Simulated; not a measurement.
System: fcc Sr. Method: PBE (plane waves, PAW).

Numerical settings: plane-wave cutoff 520 eV, 18×18×18 k mesh, Fermi–Dirac smearing of 0.037 eV (width chosen automatically), scalar-relativistic PAW data made under PBE.

Computed at the level's own relaxed cell.

Hill averages of the elastic tensor: K = 11.5 GPa, G = 5.7 GPa. Volume 54.783 Å³/atom, mean atomic mass 87.620 u.

Q: Work out the density, the sound velocities of a polycrystal and the elastic Debye temperature at this level.

A: ρ = 1.66054 × 87.620/54.783 = 2.656 g/cm³. v_l = √[(K + 4G/3)/ρ] = 2.682 km/s and v_t = √(G/ρ) = 1.465 km/s. The mean follows from 3/v_m³ = 1/v_l³ + 2/v_t³: v_m = 1.634 km/s. Θ_D = (ħ/k_B) v_m (6π²/V)^(1/3) = 76.38 K Å s/km × 1.634 × 1.0263 Å⁻¹ = 128 K, counting all atoms of the cell.

The program is a code for electronic structure.
